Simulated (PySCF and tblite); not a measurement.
5 constitutional isomers of C3H7N:

```csv
isomer,SMILES
A,[CH2:1]1[CH2:2][NH:3][CH2:4]1
B,[CH3:1][C@@H:2]1[CH2:3][NH:4]1
C,[NH2:1][CH:2]1[CH2:3][CH2:4]1
D,[CH3:1][C:2]([CH3:3])=[NH:4]
E,[CH3:1][N:2]1[CH2:3][CH2:4]1
```

Protocol: conformer search, at most 6 conformers an isomer, GFN2-xTB geometries, energies r2SCAN/def2-TZVP (D3(BJ) added where defined), GIAO shieldings PBE0/pcSseg-1, weights at 298.15 K with GFN2-xTB thermal terms. Programs: PySCF with density fitting and tblite.

Question: What shifts does each isomer give (ppm; of two unlike H on one atom, a is the less shielded)?

Answer: 
A: ¹H (against TMS): 3.82 (H2/H4, 4H), 2.26 (H1, 2H). ¹³C (against TMS): 50.6 (C2/C4), 21.4 (C1). ¹⁵N (against NH3): 32.3 (N3).

B: ¹H (against TMS): 1.84 (H2, 1H), 1.63 (H3a, 1H), 1.20 (H1, 3H), 1.08 (H3b, 1H). ¹³C (against TMS): 25.5 (C2), 24.9 (C3), 22.8 (C1). ¹⁵N (against NH3): 30.8 (N4).

C: ¹H (against TMS): 2.48 (H2, 1H), 0.39 (H3a/H4a, 2H), 0.36 (H3b/H4b, 2H). ¹³C (against TMS): 27.5 (C2), 9.8 (C3/C4). ¹⁵N (against NH3): 46.5 (N1).

D: ¹H (against TMS): 2.01 (H1, 3H), 1.89 (H3, 3H). ¹³C (against TMS): 177.5 (C2), 31.6 (C3), 29.5 (C1). ¹⁵N (against NH3): 352.8 (N4). H not on carbon is left out.

E: ¹H (against TMS): 2.30 (H1, 3H), 1.12 (H3/H4, 4H). ¹³C (against TMS): 48.4 (C1), 27.9 (C3/C4). ¹⁵N (against NH3): 19.5 (N2).

H on N, O and S are left out: they exchange, and hydrogen bonds move them by several ppm. Unscaled ¹⁵N shifts at such levels can be off by tens of ppm; differences between conformers or isomers are more reliable. Shifts are unscaled: against experiment ¹³C can be off by 15 ppm or more and ¹H by 0.8 ppm.


¹⁵N shifts are against a computed isolated NH3 molecule, about 20 ppm from the liquid.

The run behind this (11 atoms in its input) needed 3 min on one thread of AMD EPYC 7B13, with a peak memory of 0.65 GiB. The host was shared with other jobs, which can slow a run.
